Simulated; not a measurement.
Species: CN, charge 0, multiplicity 2. SMILES: [C][N]
Geometry: optimised at B3LYP-D3(BJ)/def2-TZVP.

Wanted: vertical electron affinity (to the singlet state of charge -1; a negative value means that the extra electron is unbound and the number depends on the basis; each state is the SCF solution reached for its spin; the UHF <S^2> is 1.12 for the doublet (pure: 0.75); for the doublet T1 is 0.086), in eV. Correlated levels leave the core frozen unless marked. Open shells are spin-unrestricted. No spin-orbit coupling. No relativistic terms. Anions need diffuse functions: aug- sets have them; def2-D sets add few. CBS(X,Y): correlation extrapolated as X^-3; Hartree-Fock from the larger set.

```json
[
 {"level": "SVWN5/def2-TZVPD", "program": "unnamed code", "vertical electron affinity (eV)": "3.96"}
]
```

Problem. Estimate the value at CCSD(T)/CBS(aug-cc-pVTZ,aug-cc-pVQZ) as computed with an electronic-structure code.

Solution. 3.92 eV, so SVWN5/def2-TZVPD differs from it by 0.04 eV.
